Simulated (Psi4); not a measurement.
**C2H4 (ethylene) at DLPNO-CCSD(T)/6-311G(d) (density fitting, density fitting for correlation, pno convergence normal)**

Aim: the energy difference between two shapes of C2H4 (ethylene) at DLPNO-CCSD(T)/6-311G* (density fitting, density fitting for correlation, pno convergence normal), from 2 runs. 

Program for the calculation: Psi4 1.11.

### 1 The system as given

The species is C2H4 (6 atoms), meant as a singlet with charge 0. As SMILES, `C=C`. Geometry: relaxed at GFN2-xTB.

Bond lengths: C1–C2 1.316 Å, C1–H3 1.078 Å, C1–H4 1.078 Å, C2–H5 1.078 Å, C2–H6 1.078 Å. Angles: C1–C2–H5 122.0°, C1–C2–H6 122.0°, C2–C1–H3 122.0°, C2–C1–H4 122.0°, H5–C2–H6 116.0°, H3–C1–H4 116.0°.

### 2 A single-point energy at DLPNO-CCSD(T)/6-311G(d) (density fitting, density fitting for correlation, pno convergence normal)

The input, input.in:

```
memory 1600 MB

molecule m {
  0 1
  C     -0.16417941    -1.20335870    -0.26875685
  C      0.16374477     1.20322642     0.26864347
  H      0.05892166    -2.66264301     1.13459157
  H     -0.67319603    -1.83275088    -2.13771488
  H     -0.05527449     2.66277529    -1.13500730
  H      0.66998350     1.83275088     2.13826290
  units au
  symmetry c1
  no_reorient
  no_com
}

set {
  basis           6-311G*
  scf_type        df
  freeze_core     true
  pno_convergence normal
}

e_tot, wfn = energy('dlpno-ccsd(t)', return_wfn=True)
```

On the command line:

```bash
$ psi4 input.in input.out -n 1
```

input.out:

```text
[...]
  Running in c1 symmetry.
[...]
  Nuclear repulsion =   33.665849389837838
[...]
  Multiplicity = 1
[...]
  Nalpha       = 8
  Nbeta        = 8
[...]
    Number of basis functions: 48
[...]
   @DF-RHF iter   1:   -77.98580712867675   -6.34298e-01   6.62478e-03 DIIS/ADIIS
[...]
    Orbital Energies [Eh]
    ---------------------
    Doubly Occupied:
       1A    -11.225521     2A    -11.223658     3A     -1.037789
       4A     -0.792963     5A     -0.644503     6A     -0.592353
       7A     -0.504826     8A     -0.378628
[...]
  @DF-RHF Final Energy:   -78.04744116480478
   => Energetics <=
    Nuclear Repulsion Energy =             33.6658493898378381
    One-Electron Energy =                -170.6260960667692075
    Two-Electron Energy =                  58.9128055121265959
    Total Energy =                        -78.0474411648047806
[...]
 Multipole Moments:
 ------------------------------------------------------------------------------------
     Multipole            Electronic (a.u.)      Nuclear  (a.u.)        Total (a.u.)
 ------------------------------------------------------------------------------------
 L = 1.  Multiply by 2.5417464519 to convert [e a0] to [Debye]
 Dipole X            :          0.0023608           -0.0021732            0.0001876
 Dipole Y            :          0.0006899           -0.0006614            0.0000285
 Dipole Z            :          0.0005239           -0.0005480           -0.0000241
 Magnitude           :                                                    0.0001913
[...]
   * WARNING: This answer will likely vary from one obtained by a energy('dlpno-mp2') call
                due to lack of a semi-canonical MP2 prescreening step in DLPNO-MP2, as well
[...]
  @LCCSD(T) iter   3:  -0.010239267619 -9.211e-07  1.721e-07        1
[...]
```

Run time: 8.4 s. Hardware: 1 thread of Intel Xeon 6975P-C (Granite Rapids), shared host; peak memory 0.25 GiB.

### 3 The distorted shape

The input, calc.inp:

```
memory 1600 mb

molecule geom {
  C
  C 1 R2
  H 1 R3 2 A3
  H 1 R4 3 A4 2 D4
  H 2 R5 1 A5 4 D5
  H 2 R6 5 A6 1 D6

  R2 = 1.326213
  R3 = 1.084415
  A3 = 121.89587
  R4 = 1.083373
  A4 = 116.97131
  D4 = 176.61716
  R5 = 1.060226
  A5 = 122.80741
  D5 = 1.21306
  R6 = 1.078642
  A6 = 116.02191
  D6 = -179.32369
  symmetry c1
  no_reorient
  no_com
}

set scf_type df
set freeze_core true
set pno_convergence normal

E = energy('dlpno-ccsd(t)/6-311G*')
```

On the command line:

```bash
$ psi4 -n 1 calc.inp calc.out
```

calc.out:

```text
[...]
  Running in c1 symmetry.
[...]
  Nuclear repulsion =   33.556287466350973
[...]
  Multiplicity = 1
[...]
  Nalpha       = 8
  Nbeta        = 8
[...]
    Number of basis functions: 48
[...]
   @DF-RHF iter   1:   -77.98641114050329   -6.48318e-01   6.54206e-03 ADIIS/DIIS
[...]
    Orbital Energies [Eh]
    ---------------------
    Doubly Occupied:
       1A    -11.227776     2A    -11.224073     3A     -1.035187
       4A     -0.794051     5A     -0.644766     6A     -0.589741
       7A     -0.507278     8A     -0.376161
[...]
  @DF-RHF Final Energy:   -78.04690768653852
   => Energetics <=
    Nuclear Repulsion Energy =             33.5562874663509731
    One-Electron Energy =                -170.4083218011099348
    Two-Electron Energy =                  58.8051266482204511
    Total Energy =                        -78.0469076865385176
[...]
 Multipole Moments:
 ------------------------------------------------------------------------------------
     Multipole            Electronic (a.u.)      Nuclear  (a.u.)        Total (a.u.)
 ------------------------------------------------------------------------------------
 L = 1.  Multiply by 2.5417464519 to convert [e a0] to [Debye]
 Dipole X            :          0.0215609           -0.0355283           -0.0139675
 Dipole Y            :         -0.0232662            0.0204761           -0.0027901
 Dipole Z            :          0.0062681            0.0008057            0.0070738
 Magnitude           :                                                    0.0159033
[...]
   * WARNING: This answer will likely vary from one obtained by a energy('dlpno-mp2') call
                due to lack of a semi-canonical MP2 prescreening step in DLPNO-MP2, as well
[...]
  @LCCSD(T) iter   3:  -0.010346560502 -9.004e-07  1.743e-07        1
[...]
```

Run time: 7.5 s. Hardware: 1 thread of Intel Xeon 6975P-C (Granite Rapids), shared host; peak memory 0.25 GiB.

### 4 Outcome

Level: DLPNO-CCSD(T)/6-311G* (density fitting, density fitting for correlation, pno convergence normal), 2 core orbitals frozen.

| quantity | value |
| --- | --- |
| first shape: total energy | -78.35128 Eh |
| first shape: HOMO energy (Hartree–Fock orbitals) | -10.30 eV |
| first shape: LUMO energy (Hartree–Fock orbitals) | 4.56 eV |
| first shape: HOMO–LUMO gap (Hartree–Fock orbitals) | 14.86 eV |
| first shape: correlation energy (2 core orbitals frozen) | -303.8 mEh |
| first shape: (T) correction | -10.27 mEh |
| first shape: T1 diagnostic | 0.011 |
| distorted shape: total energy | -78.35132 Eh |
| distorted shape: HOMO energy (Hartree–Fock orbitals) | -10.24 eV |
| distorted shape: LUMO energy (Hartree–Fock orbitals) | 4.50 eV |
| distorted shape: HOMO–LUMO gap (Hartree–Fock orbitals) | 14.73 eV |
| distorted shape: correlation energy (2 core orbitals frozen) | -304.4 mEh |
| distorted shape: (T) correction | -10.38 mEh |
| distorted shape: T1 diagnostic | 0.011 |
| energy change with the atoms displaced | -0.001 eV |

**Reading.** With the atoms displaced the energy falls by 0.00 eV (0.0 kcal/mol). The first shape isn't relaxed at this level, so the change isn't measured from a minimum. The triples (first shape) make up 3.4 % of the correlation energy. The triples (distorted shape) make up 3.4 % of the correlation energy.
